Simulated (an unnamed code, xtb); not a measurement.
# C5H8: which of two isomers lies lower

We compare X, `C1=CCCC1`, a singlet, with Y, `C=C/C=C/C`, a singlet. Both are isolated molecules in the gas phase, relaxed with B3LYP-D3(BJ)/def2-SVP; the shapes shown needn't be the lowest conformers.

X (Å):

```yaml
atoms:
  - { symbol: C, position_ang: [-0.2704, -0.7716, -1.3694] }
  - { symbol: C, position_ang: [-1.2119, 0.1163, -1.0277] }
  - { symbol: C, position_ang: [-0.8573, 0.8506, 0.2449] }
  - { symbol: C, position_ang: [0.3074, 0.0074, 0.8199] }
  - { symbol: C, position_ang: [0.8755, -0.7839, -0.3840] }
  - { symbol: H, position_ang: [-0.2882, -1.3886, -2.2716] }
  - { symbol: H, position_ang: [-2.1119, 0.3314, -1.6096] }
  - { symbol: H, position_ang: [-1.7045, 0.9392, 0.9457] }
  - { symbol: H, position_ang: [-0.5416, 1.8863, 0.0133] }
  - { symbol: H, position_ang: [-0.0941, -0.7031, 1.5602] }
  - { symbol: H, position_ang: [1.0673, 0.6156, 1.3329] }
  - { symbol: H, position_ang: [1.7623, -0.2868, -0.8228] }
  - { symbol: H, position_ang: [1.2008, -1.8013, -0.1088] }
```

Y (Å):

```xyz
13

C    -1.6112   -1.6036   -1.8394
C    -1.3586   -0.9168   -0.7130
C    -0.1256   -0.1904   -0.4448
C     0.1192    0.4960    0.6864
C     1.3756    1.2507    0.9868
H    -0.8758   -1.6577   -2.6486
H    -2.5555   -2.1322   -1.9892
H    -2.1199   -0.8856    0.0763
H     0.6413   -0.2170   -1.2298
H    -0.6587    0.5124    1.4613
H     1.1657    2.3197    1.1700
H     2.1004    1.1813    0.1613
H     1.8614    0.8705    1.9031
```

Energies in hartree; the thermal terms are from B3LYP-D3(BJ)/def2-SVP harmonic frequencies (ideal gas, rigid rotor, one conformer each, 298.15 K, 1 atm) and include the zero-point energy:

|  | X | Y |
| --- | --- | --- |
| E, CCSD(T)/def2-SVP | −194.603703 | −194.583890 |
| E, MP2/def2-SVP | −194.522341 | −194.498766 |
| E, MP2/def2-TZVPP | −194.879523 | −194.857068 |
| zero-point energy | 0.116153 | 0.112745 |
| H(298 K) − E | 0.121738 | 0.119796 |
| G(298 K) − E | 0.088828 | 0.083950 |

Task: Correct the CCSD(T) difference for the basis set by the MP2 change, then work out ΔE, ΔE₀, ΔH and ΔG for X → Y in kcal/mol (1 Eh = 627.51 kcal/mol) and the equilibrium ratio [Y]/[X].

Result: 1. Differences Y − X: CCSD(T) +0.019813, MP2 in the small set +0.023575, MP2 in the large set +0.022455 Eh.
2. ΔE = +0.019813 + (+0.022455 − (+0.023575)) = +0.018693 Eh = +11.73 kcal/mol.
3. ΔE₀ = ΔE + ΔZPE = +0.018693 + (−0.003408) Eh = +9.59 kcal/mol.
4. ΔH = ΔE + (−0.001942) Eh = +10.51 kcal/mol.
5. ΔG = ΔE + (−0.004878) Eh = +8.67 kcal/mol, so ΔS = (ΔH − ΔG)/T = +25.9 J/(mol K).
6. kT = 0.9442 mEh, so K = [Y]/[X] = exp(−ΔG/kT) = exp(−14.63) ≈ 4.4 × 10^−7.

Structure X is favoured at this temperature. An error of 1 kcal/mol in ΔG would change K by a factor of 5.4. Mirror images and further conformers aren't counted.

As drawn, Y has 1 C=C in place of 2 C–C. Structure X has a 5-membered ring, Y no ring.

Other levels gave ΔE = +22.9 (GFN2-xTB); +42.4 (HF/STO-3G, GFN2-xTB geometries); +12.5 (r2SCAN-D4/def2-SVP, GFN2-xTB geometries); +10.1 (B3LYP-D3(BJ)/def2-SVP); +10.2 (HF/def2-SVP); +14.8 (MP2/def2-SVP); +12.4 (CCSD(T)/def2-SVP) kcal/mol. The correlated steps freeze 5 core orbitals. Programs: unnamed code, xtb 6.7.1.

Wall time of the runs with 13 atoms in the input: unnamed code (12 runs), 0.1 s to 1.7 min each. They ran on 2 threads of Intel Xeon 6975P-C (Granite Rapids). The hosts were shared, so the times are rough. The unnamed code was a development build.
